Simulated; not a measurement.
These are B3LYP-D3(BJ)/def2-TZVP values and carry that method's errors. No frequencies were computed at this level.

Input:
```yaml
crystal:
  periodic: [false, false, false]
  atoms:
    - { symbol: C, position_ang: [0.374045, 1.061292, -0.145971] }
    - { symbol: C, position_ang: [1.134212, -0.021931, -0.025336] }
    - { symbol: C, position_ang: [-0.031569, -0.959467, 0.124343] }
    - { symbol: C, position_ang: [-0.918672, 0.304643, -0.016416] }
    - { symbol: H, position_ang: [0.570735, 2.108976, -0.285787] }
    - { symbol: H, position_ang: [2.193816, -0.203885, -0.028209] }
    - { symbol: H, position_ang: [-0.146791, -1.691373, -0.673812] }
    - { symbol: H, position_ang: [-0.103082, -1.464684, 1.086451] }
    - { symbol: H, position_ang: [-1.558206, 0.319868, -0.897764] }
    - { symbol: H, position_ang: [-1.514489, 0.546563, 0.862498] }
basis:
  gaussian: { orbitals: def2-tzvp }
hamiltonian:
  xc: b3lyp
  dispersion: d3bj
relax:
  max_steps: 150
```

Output:

```
Functional definition: B3LYP
984 factors; their error is unknown
mean field evaluation 1: about -4235.5939 eV, gradient 6.5e1 eV
mean field evaluation 2: about -4224.9112 eV, gradient 9.2e1 eV
mean field evaluation 4: about -4245.9000 eV, gradient 1.2e0 eV
mean field evaluation 8: about -4245.9036 eV, gradient 2.2e-2 eV
mean field evaluation 16: about -4245.8743 eV, gradient 1.9e-5 eV
mean field -4245.87434724 eV, -156.0330043039 hartree, gradient 6.6e-6 eV, S^2 0.000000; 0 other end points of the search recorded, 0 dependent functions left out
reference -4245.87459646 eV, -156.0330134629 hartree; 15, 15 occupied and 145, 145 virtual orbitals, 984 factors
relax step   1: F+E_penalty+E_count = -4246.17355900 eV  Δ(F+E_penalty+E_count) = +0.000e0 eV  max|allowed force component| = 3.876e-1 eV/Å  Δτ_max = 0.0000 Å  (29 SCF iters, accepted)
these checks for a lower state are left out or cut short: starts, cluster_reference, orbital_swaps, neighbouring_geometries, increment
984 factors; their error is unknown
mean field -4245.88724947 eV, -156.0334784523 hartree, gradient 1.1e-5 eV, S^2 0.000000; 0 other end points of the search recorded, 0 dependent functions left out
reference -4245.88749942 eV, -156.0334876377 hartree; 15, 15 occupied and 145, 145 virtual orbitals, 984 factors
relax step   2: F+E_penalty+E_count = -4246.18639437 eV  Δ(F+E_penalty+E_count) = -1.284e-2 eV  max|allowed force component| = 1.916e-1 eV/Å  Δτ_max = 0.0147 Å  (31 SCF iters, accepted)
these checks for a lower state are left out or cut short: starts, cluster_reference, orbital_swaps, neighbouring_geometries, increment
984 factors; their error is unknown
mean field evaluation 32: about -4245.8896 eV, gradient 1.1e-5 eV
mean field -4245.88964423 eV, -156.0335664583 hartree, gradient 1.1e-5 eV, S^2 0.000000; 0 other end points of the search recorded, 0 dependent functions left out
reference -4245.88989441 eV, -156.0335756521 hartree; 15, 15 occupied and 145, 145 virtual orbitals, 984 factors
relax step   3: F+E_penalty+E_count = -4246.18874868 eV  Δ(F+E_penalty+E_count) = -2.354e-3 eV  max|allowed force component| = 2.568e-2 eV/Å  Δτ_max = 0.0104 Å  (31 SCF iters, accepted)
these checks for a lower state are left out or cut short: starts, cluster_reference, orbital_swaps, neighbouring_geometries, increment
984 factors; their error is unknown
mean field -4245.88971449 eV, -156.0335690402 hartree, gradient 1.1e-5 eV, S^2 0.000000; 0 other end points of the search recorded, 0 dependent functions left out
reference -4245.88996460 eV, -156.0335782316 hartree; 15, 15 occupied and 145, 145 virtual orbitals, 984 factors
relax step   4: F+E_penalty+E_count = -4246.18884393 eV  Δ(F+E_penalty+E_count) = -9.525e-5 eV  max|allowed force component| = 9.812e-3 eV/Å  Δτ_max = 0.0024 Å  (31 SCF iters, accepted)
984 factors; their error is unknown
mean field evaluation 64: about -4245.8897 eV, gradient 9.6e-5 eV
mean field -4245.88971449 eV, -156.0335690402 hartree, gradient 1.1e-5 eV, S^2 0.000000; 1 other end points of the search recorded, 0 dependent functions left out
reference -4245.88996460 eV, -156.0335782316 hartree; 15, 15 occupied and 145, 145 virtual orbitals, 984 factors
Total energy: -4246.18909404 eV, -156.0445710355 hartree
Atom 0 at     0.377886     1.067759    -0.146875 Å, force    -0.009812    -0.000478     0.000041 eV/Å
Atom 1 at     1.141663    -0.020616    -0.025714 Å, force    -0.003828    -0.008921     0.001508 eV/Å
Atom 2 at    -0.030160    -0.969805     0.125656 Å, force     0.000090    -0.001722    -0.000152 eV/Å
Atom 3 at    -0.927964     0.309549    -0.016833 Å, force    -0.001541     0.000722     0.000317 eV/Å
Atom 4 at     0.594774     2.118962    -0.287626 Å, force     0.006753    -0.005564     0.000536 eV/Å
Atom 5 at     2.211624    -0.185034    -0.031123 Å, force    -0.002911     0.008211    -0.000973 eV/Å
Atom 6 at    -0.152919    -1.706511    -0.671288 Å, force     0.001172     0.004383     0.000570 eV/Å
Atom 7 at    -0.109214    -1.479906     1.088191 Å, force     0.001126     0.004232    -0.001740 eV/Å
Atom 8 at    -1.574684     0.319509    -0.896936 Å, force     0.004573    -0.000304     0.001093 eV/Å
Atom 9 at    -1.531007     0.546095     0.862546 Å, force     0.004377    -0.000559    -0.001201 eV/Å
Dipole moment:    -0.025132    -0.017319     0.002855 e Å
```

Cost: roughly 28 core-seconds.
